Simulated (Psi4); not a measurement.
# Si3H8 (trisilane) at PBE0/6-31G(d) (spherical functions)

Aim: the energy change on altering one bond length of Si3H8 (trisilane) at PBE0/6-31G* (spherical functions), from 2 runs. 

The results are computed with Psi4 1.11.

### 1 The structure to begin with

Si3H8 has 11 atoms, charge 0, and is taken as a singlet. SMILES: `[SiH3][SiH2][SiH3]`. The coordinates come from a PBE0-D4/def2-TZVP relaxation.

Bond lengths: Si1–Si2 2.338 Å, Si2–Si3 2.338 Å, Si1–H4 1.488 Å, Si1–H5 1.488 Å, Si1–H6 1.488 Å, Si2–H7 1.490 Å, Si2–H8 1.490 Å, Si3–H9 1.488 Å, Si3–H10 1.488 Å, Si3–H11 1.488 Å. Some angles: Si1–Si2–Si3 110.4°, Si1–Si2–H7 109.6°, Si1–Si2–H8 109.6°, Si3–Si2–H7 109.6°, Si3–Si2–H8 109.6°, Si2–Si1–H4 111.2°, Si2–Si1–H5 109.8°, Si2–Si1–H6 109.8°, Si2–Si3–H9 109.8°, Si2–Si3–H10 109.8°.

### 2 A single-point energy at PBE0/6-31G(d) (spherical functions)

The input, h8si3.in:

```
memory 2200 mb

molecule molecule1 {
  0 1
  Si
  Si 1 r2
  Si 2 r3 1 a3
  H 1 r4 2 a4 3 d4
  H 1 r5 4 a5 2 d5
  H 1 r6 4 a6 5 d6
  H 2 r7 3 a7 1 d7
  H 2 r8 7 a8 1 d8
  H 3 r9 2 a9 7 d9
  H 3 r10 9 a10 2 d10
  H 3 r11 10 a11 9 d11

  r2 = 2.338317
  r3 = 2.338307
  a3 = 110.38789
  r4 = 1.487629
  a4 = 111.23392
  d4 = 179.99075
  r5 = 1.487755
  a5 = 108.71795
  d5 = 121.00163
  r6 = 1.487749
  a6 = 108.71749
  d6 = 117.98517
  r7 = 1.490174
  a7 = 109.57709
  d7 = 120.7585
  r8 = 1.490176
  a8 = 108.11022
  d8 = 119.37557
  r9 = 1.487758
  a9 = 109.78916
  d9 = -179.46986
  r10 = 1.487756
  a10 = 108.53752
  d10 = 120.00969
  r11 = 1.487625
  a11 = 108.71757
  d11 = -118.09868
  symmetry c1
  no_reorient
  no_com
}

set globals {
  basis 6-31G*
  puream true
  e_convergence 1e-09
  d_convergence 1e-08
  scf_type pk
  dft_radial_points 99
  dft_spherical_points 590
}

e, wfn = energy("pbe0", return_wfn=True)
oeprop(wfn, "MAYER_INDICES", "WIBERG_LOWDIN_INDICES", "QUADRUPOLE", title="PBE0")
print_variables()
```

Started as:

```
$ psi4 -n 1 h8si3.in h8si3.out
```

h8si3.out, cut to the lines that bear on the results:

```text
[...]
  Running in c1 symmetry.
[...]
  Nuclear repulsion =  193.117816004101229
[...]
  Multiplicity = 1
[...]
  Nalpha       = 25
  Nbeta        = 25
[...]
    Number of basis functions: 70
[...]
   @RKS iter   1:  -872.77830238512001   -5.44947e-01   3.62157e-03 DIIS/ADIIS
[...]
   @RKS iter   9:  -872.83694439539852   -2.72848e-12   2.47860e-09 DIIS
[...]
    Orbital Energies [Eh]
    ---------------------
    Doubly Occupied:
       1A    -66.235274     2A    -66.235265     3A    -66.233589
       4A     -5.325793     5A     -5.325775     6A     -5.323991
       7A     -3.658538     8A     -3.658519     9A     -3.658464
      10A     -3.658459    11A     -3.658443    12A     -3.658440
      13A     -3.656714    14A     -3.656601    15A     -3.656574
      16A     -0.596233    17A     -0.552246    18A     -0.501653
      19A     -0.384297    20A     -0.372684    21A     -0.362215
      22A     -0.361458    23A     -0.347762    24A     -0.318571
      25A     -0.293909
[...]
  @RKS Final Energy:  -872.83694439539852
   => Energetics <=
    Nuclear Repulsion Energy =            193.1178160041012291
    One-Electron Energy =               -1593.5497700301912118
    Two-Electron Energy =                 576.9688125051162615
    DFT Exchange-Correlation Energy =     -49.3738028744248751
    Empirical Dispersion Energy =           0.0000000000000000
    VV10 Nonlocal Energy =                  0.0000000000000000
    Total Energy =                       -872.8369443953985183
[...]
 Multipole Moments:
 ------------------------------------------------------------------------------------
     Multipole            Electronic (a.u.)      Nuclear  (a.u.)        Total (a.u.)
 ------------------------------------------------------------------------------------
 L = 1.  Multiply by 2.5417464519 to convert [e a0] to [Debye]
 Dipole X            :          0.0002821           -0.0002493            0.0000328
 Dipole Y            :          0.6892134           -0.6689757            0.0202377
 Dipole Z            :          0.4791293           -0.4650621            0.0140672
 Magnitude           :                                                    0.0246465
 L = 2.  Multiply by 1.3450342976 to convert [e a0^2] to [Debye ang]
 Quadrupole XX       :        -64.9806699           31.2295049          -33.7511650
 Quadrupole XY       :          0.0011513           -0.0010874            0.0000639
[...]
```

Wall time 15 s (1 thread of AMD EPYC 7R43 (Zen 3), shared host); peak memory 1.3 GiB.

### 3 The distorted shape: energy and forces at PBE0/6-31G(d) (spherical functions)

The input, h8si3.in:

```
memory 2200 mb

molecule system {
  0 1
  Si    -1.417083     1.692868    -0.559616
  Si    -0.462570    -0.807300    -0.296320
  Si     1.631930    -0.774400     0.742750
  H     -2.750363     1.693858    -1.219466
  H     -0.478543     2.506578    -1.378416
  H     -1.547053     2.326228     0.780294
  H     -0.343400    -1.440160    -1.640160
  H     -1.410380    -1.620800     0.516390
  H      1.515950    -0.154940     2.090430
  H      2.583820     0.031780    -0.068050
  H      2.179610    -2.149160     0.894770
  symmetry c1
  no_reorient
  no_com
}

set reference rks
set puream true
set e_convergence 1e-09
set d_convergence 1e-08
set scf_type pk
set dft_radial_points 99
set dft_spherical_points 590

result, w = gradient("pbe0/6-31G*", return_wfn=True)
oeprop(w, "WIBERG_LOWDIN_INDICES", "QUADRUPOLE", "MAYER_INDICES", title="PBE0")
```

Started as:

```
$ psi4 h8si3.in h8si3.out -n 1
```

h8si3.out, cut to the lines that bear on the results:

```text
[...]
  Running in c1 symmetry.
[...]
  Nuclear repulsion =  183.637830517280833
[...]
  Multiplicity = 1
[...]
  Nalpha       = 25
  Nbeta        = 25
[...]
    Number of basis functions: 70
[...]
   @RKS iter   1:  -872.77038967886642   -7.01022e-01   3.35497e-03 ADIIS/DIIS
[...]
   @RKS iter  10:  -872.82066935354578   -2.72848e-12   1.26477e-09 DIIS
[...]
    Orbital Energies [Eh]
    ---------------------
    Doubly Occupied:
       1A    -66.248604     2A    -66.246575     3A    -66.235425
       4A     -5.335532     5A     -5.333230     6A     -5.325881
       7A     -3.668837     8A     -3.668108     9A     -3.668105
      10A     -3.666535    11A     -3.665852    12A     -3.665754
      13A     -3.658591    14A     -3.658547    15A     -3.658537
      16A     -0.584440    17A     -0.549493    18A     -0.505722
      19A     -0.379705    20A     -0.369299    21A     -0.362793
      22A     -0.362423    23A     -0.349986    24A     -0.314547
      25A     -0.279229
[...]
  @RKS Final Energy:  -872.82066935354578
   => Energetics <=
    Nuclear Repulsion Energy =            183.6378305172808325
    One-Electron Energy =               -1574.4492077311074354
    Two-Electron Energy =                 567.3166538404495896
    DFT Exchange-Correlation Energy =     -49.3259459801688251
    Empirical Dispersion Energy =           0.0000000000000000
    VV10 Nonlocal Energy =                  0.0000000000000000
    Total Energy =                       -872.8206693535457816
[...]
  -Total Gradient:
     Atom            X                  Y                   Z
    ------   -----------------  -----------------  -----------------
       1       -0.013145948821     0.035030663410    -0.003576757411
       2        0.011593906534    -0.035629086791     0.002758966610
       3        0.001860462587    -0.001542731690     0.000789812846
       4        0.000418548598     0.001300852439     0.000315718325
       5       -0.001031361646     0.000628754170     0.000426668586
       6       -0.000332541516     0.000746752979    -0.000989030806
       7        0.000999112766    -0.000595224836     0.001134937671
       8        0.001545671828    -0.000503787107     0.000034548243
       9       -0.000344200910    -0.000297037777    -0.001091140553
      10       -0.001055177747    -0.000417360343     0.000339456271
      11       -0.000507985662     0.001278024067    -0.000142975739
[...]
```

Run time: 23 s. Hardware: 1 thread of AMD EPYC 7R43 (Zen 3), shared host; peak memory 1.3 GiB.

### 4 Results

At PBE0/6-31G* (spherical functions):

| quantity | value |
| --- | --- |
| first shape: total energy | -872.83694 Eh |
| first shape: dipole moment | 0.06 D |
| first shape: HOMO energy | -8.00 eV |
| first shape: LUMO energy | 0.13 eV |
| first shape: HOMO–LUMO gap | 8.13 eV |
| distorted shape: total energy | -872.82067 Eh |
| distorted shape: dipole moment | 0.04 D |
| distorted shape: HOMO energy | -7.60 eV |
| distorted shape: LUMO energy | -0.63 eV |
| distorted shape: HOMO–LUMO gap | 6.97 eV |
| distorted shape: largest force on an atom | 1.933 eV/Å |
| energy change with the Si1–Si2 bond stretched from 2.338 to 2.689 Å | 0.443 eV |

What this shows: With the Si1–Si2 bond stretched from 2.338 to 2.689 Å the energy rises by 0.44 eV (42.7 kJ/mol). The first shape isn't relaxed at this level, so the change isn't measured from a minimum.
